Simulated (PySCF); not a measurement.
# Core-level binding energies of `C/C=C(/C)[O-]`

Species: C4H7O (charge -1).
Cartesian coordinates in Å at the PBE0-D3(BJ)/def2-SVP level; atoms count from 1:
```
atom  x, y, z in Å
C1     1.704    0.069    0.571
C2     0.291   -0.409    0.494
C3    -0.745    0.493    0.286
C4    -2.165   -0.093    0.223
O5    -0.662    1.745    0.141
H6     1.675    1.164    0.436
H7     2.213   -0.133    1.541
H8     2.382   -0.346   -0.210
H9     0.072   -1.478    0.603
H10   -2.789    0.385    1.000
H11   -2.210   -1.188    0.349
H12   -2.626    0.177   -0.745
```

Theory: PySCF, delta-SCF UKS SCAN, pcX-2 on the ionised atom, pcseg-1 elsewhere, spin-free X2C. Binding energies are ΔSCF values: E(core-ionised, relaxed orbitals) − E(ground state) at a fixed geometry, referred to the vacuum level.

Give the core binding energies atom by atom.

```tsv
atom(s)	bonded to	level	binding energy (eV)	above the level's lowest (eV)	count
O5	C	O 1s	529.69	0.00	1
C3	O, C (double bond) and C	C 1s	285.63	+2.37	1
C4	C and 3 H	C 1s	285.46	+2.20	1
C1	C and 3 H	C 1s	285.39	+2.13	1
C2	C (double bond), C and H	C 1s	283.26	0.00	1
```

Lowest listed C 1s: C2, bonded to C (double bond), C and H. Highest, 2.37 eV above it: C3, bonded to O, C (double bond) and C. Summing the Pauling electronegativity differences to the bonded atoms, each weighted by its formal bond order, gives -0.35 for the lowest site and +0.89 for the highest; no listed site has a larger sum than the highest. The smallest sum, -1.05, belongs to C1, 2.13 eV above the lowest.

What is the C 1s shift of C1 against C3?

285.39 − 285.63 = -0.24 eV, or -23 kJ/mol.

Spin contamination (⟨S²⟩ against 0.75 for a pure doublet) is marked for C 1s of C3 (0.94), which makes this value less certain. The species carries charge -1, so core ionisation leaves a neutral species. The basis sets have no added diffuse functions. Geometry: PBE0-D3(BJ)/def2-SVP; no solvent, vibrations or thermal averaging. The geometry's basis has no diffuse functions, a weakness for an anion.

Timing: the PySCF run behind this (12 atoms in its input) needed 32 s of wall time on one thread (processor not recorded).
